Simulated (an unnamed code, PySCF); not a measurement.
Molecule: acetone, C3H6O, net charge 0, singlet state. 
Structure (B3LYP-D3(BJ)/def2-TZVP (unnamed code) minimum search):
SMILES: C(C)(C)=O
```xyz
10

O      0.0064     0.0008     1.3943
C      0.0009     0.0001     0.1856
C     -0.0052     1.2854    -0.6124
C     -0.0004    -1.2861    -0.6109
H      0.0027     2.1413     0.0581
H     -0.0022    -2.1412     0.0607
H     -0.8899     1.3263    -1.2530
H      0.8653     1.3241    -1.2721
H      0.8783    -1.3278    -1.2596
H     -0.8769    -1.3256    -1.2626
```

PBE beside other levels, property by property. Correlated levels leave the core frozen unless marked. Open shells are spin-unrestricted. Spin-orbit coupling is left out. Non-relativistic. CBS marks a two-point X^-3 extrapolation of the correlation energy; Hartree-Fock from the larger set. [CCSD(T)-MP2]/basis is that difference in the basis named. Rows marked 298 K are enthalpies with B3LYP-D3(BJ) harmonic zero-point and thermal terms from PySCF. Enthalpies of formation rest on the atoms' values in the G2/97 table (older ones for B and Si), with no core term in the frozen-core levels. The coupled-cluster column (unnamed code) is a level with limits of its own: RI-MP2/CBS(cc-pVTZ,cc-pVQZ)+[CCSD(T)-MP2]/cc-pVTZ.

```
property                                                                   r2SCAN-D4/def2-TZVPD (unnamed code + dftd4)  RI-MP2/CBS(cc-pVTZ,cc-pVQZ) (unnamed code)  CCSD(T)/cc-pVTZ (unnamed code)  coupled cluster  measured
-------------------------------------------------------------------------  -------------------------------------  ------------------------------------  ------------------------  ---------------  --------
C-C bond dissociation enthalpy, 298 K, to C[C]=O + [CH3] (CH3) (kcal/mol)                                   78.0                                  88.4                      82.6             84.8         -
enthalpy of formation at 298 K by atomisation (kcal/mol)                                                   -53.5                                 -66.0                     -27.5            -50.9     -51.6
proton affinity at O, enthalpy at 298 K, to CC(C)=[OH+] (kcal/mol)                                         197.8                                 192.5                     196.6            194.9         -
```

Measured values: Active Thermochemical Tables 1.112 (ions: stationary electron), as tabulated in the package chemicals; they hold spin-orbit effects, which all levels lack, and core correlation, which the frozen-core levels lack.

Q: What does PBE/def2-TZVPD (unnamed code) give for each property, and on which side of the measured value, or else of coupled cluster, does it fall?

A: 
- C-C bond dissociation enthalpy, 298 K, to C[C]=O + [CH3] (CH3): PBE lies 3.4 kcal/mol below coupled cluster; PBE gives 81.4 kcal/mol.
- enthalpy of formation at 298 K by atomisation: PBE lies 20.4 kcal/mol below the measured value; PBE gives -72.0 kcal/mol.
- proton affinity at O, enthalpy at 298 K, to CC(C)=[OH+]: PBE lies 1.2 kcal/mol above coupled cluster; PBE gives 196.1 kcal/mol.
